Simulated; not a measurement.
# C2O2: geometry and frequencies at several levels

The task here is to estimate one member of a computed series from the others.

Computed with an electronic-structure code (the levels named in each step, unless a step's input says otherwise).

**The system as given**

Bond lengths: C1–O2 1.128 Å, C3–O4 1.127 Å.

As a file:

```xyz
4

C    -0.3781    0.7061    1.2225
O     0.5387    0.2698    1.7141
C    -0.0900   -1.0136   -1.8220
O    -0.1873   -0.0389   -1.2642
```

Set-up of the first run:

Input file input.yaml:

```yaml
crystal:
  periodic: [false, false, false]
  atoms:
    - { symbol: C, position_ang: [-0.27264613, 1.03609238, 1.84439304] }
    - { symbol: O, position_ang: [0.38279643, 0.15208048, 1.61820474] }
    - { symbol: C, position_ang: [0.13141387, -1.10833317, -1.97669668] }
    - { symbol: O, position_ang: [-0.35827417, -0.15651969, -1.6353411] }
basis:
  gaussian: { orbitals: def2-TZVPP }
hamiltonian:
  xc: pbe0
  dispersion: d4
phonons: {}
```

The run is started by

```sh
$ dft run input.yaml --threads 2 --pin off --max-ram 5120MiB --backend cpu --events-out ev --progress --plain --runs-dir out
```

Steps of the session up to this table: Frequencies, PBE0-D4/def2-TZVPP; Relaxation, PBE-D4/def2-TZVPP; Frequencies, PBE-D4/def2-TZVPP; Relaxation, r2SCAN-D4/def2-TZVPP; Frequencies, r2SCAN-D4/def2-TZVPP; Relaxation, B3LYP-D4/def2-TZVPP; Frequencies, B3LYP-D4/def2-TZVPP; Relaxation, B2PLYP/def2-TZVPP; Frequencies, B2PLYP/def2-TZVPP.

One table of the session follows, with a row left open; its other results are not shown here.

| level | C1–O2 (Å) | C3–O4 (Å) | highest frequency (cm⁻¹) |
| --- | --- | --- | --- |
| PBE0-D4/def2-TZVPP | 1.1235 | 1.1235 | 2239 |
| PBE-D4/def2-TZVPP | 1.1366 | 1.1366 | 2129 |
| r2SCAN-D4/def2-TZVPP | ? | ? | ? |
| B3LYP-D4/def2-TZVPP | 1.1250 | 1.1250 | 2214 |
| B2PLYP/def2-TZVPP | 1.1302 | 1.1302 | 2162 |

Estimate the missing values for r2SCAN-D4/def2-TZVPP.

**Answer.** C1–O2 (Å): 1.1276; C3–O4 (Å): 1.1276; highest frequency (cm⁻¹): 2193. In the column «C1–O2 (Å)» it lies between B3LYP-D4/def2-TZVPP (1.1250) and B2PLYP/def2-TZVPP (1.1302).

To keep in mind: Warnings in the runs' records: rigid motions above zero.

Timing: 11 timed runs behind this (inputs of 4 atoms) took 2 to 54 s of wall time each (median 13 s), on 2 threads of virtual AMD Turin (Zen 5). Of these: PBE-D4/def2-TZVPP vibrational analysis, 8.8 s; PBE-D4/def2-TZVPP relaxation, 11 s; B3LYP-D4/def2-TZVPP relaxation, 13 s; B3LYP-D4/def2-TZVPP vibrational analysis, 14 s; PBE0-D4/def2-TZVPP relaxation, 32 s; B2PLYP/def2-TZVPP vibrational analysis, 54 s. The times give a sense of scale, and aren't a controlled comparison. The hosts were shared, and the program was a development build.
